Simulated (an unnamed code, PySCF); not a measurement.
Gas-phase enthalpy of formation at 298 K, by the atomisation route, of Cc1ccc(C)[nH]1 (SMILES; C6H9N). Geometries: B3LYP-D3(BJ)/def2-TZVP minima from the unnamed code. Cores are frozen in the correlated levels unless marked. Open shells are spin-unrestricted. No spin-orbit coupling. Non-relativistic. Basis-set limits of correlation are two-point, X^-3; Hartree-Fock from the larger set. Thermal terms are rigid-rotor harmonic-oscillator values from B3LYP-D3(BJ) frequencies (PySCF) at 298.15 K and 1 atm. 1 Eh = 627.5095 kcal/mol.

```csv
species,count,"E, CCSD(T)/CBS(cc-pVTZ,cc-pVQZ) (unnamed code) (Eh)","E, PBE/def2-TZVPD (unnamed code) (Eh)",measured ΔHf at 0 K (kcal/mol),H(298) - H(0) of the element (kcal/mol)
Cc1ccc(C)[nH]1,1,-288.41540,-288.53511,-,-
C atom,6,-37.78949,-37.79605,169.98,0.25
H atom,9,-0.49995,-0.49962,51.63,1.01
N atom,1,-54.52999,-54.53224,112.53,1.04
```

Molecule: zero-point energy 86.16, H(298) - H(0) 5.22 kcal/mol. The route leaves out scalar relativity and anharmonic zero-point terms, the atoms' spin-orbit terms, and in the frozen-core level the core correlation. Atomic data: G2/97 table in ASE.

Measured: 9.5 kcal/mol (CRC Handbook, as tabulated in the package chemicals). This is an older compilation, not checked against later work.

Problem. Work out De, D0 and ΔHf at 0 and 298 K at both levels, and their errors against the measured value.

Solution. 
The atoms' values sum to 1597.08 (0 K) and 11.63 (thermal), in kcal/mol.
- CCSD(T)/CBS(cc-pVTZ,cc-pVQZ): De = 1662.22; D0 = 1662.22 - 86.16 = 1576.06; ΔHf(0 K) = 1597.08 - 1576.06 = 21.02; ΔHf(298 K) = 21.02 + 5.22 - 11.63 = 14.61; error +5.1.
- PBE/def2-TZVPD: De = 1713.09; D0 = 1713.09 - 86.16 = 1626.93; ΔHf(0 K) = 1597.08 - 1626.93 = -29.85; ΔHf(298 K) = -29.85 + 5.22 - 11.63 = -36.26; error -45.8.
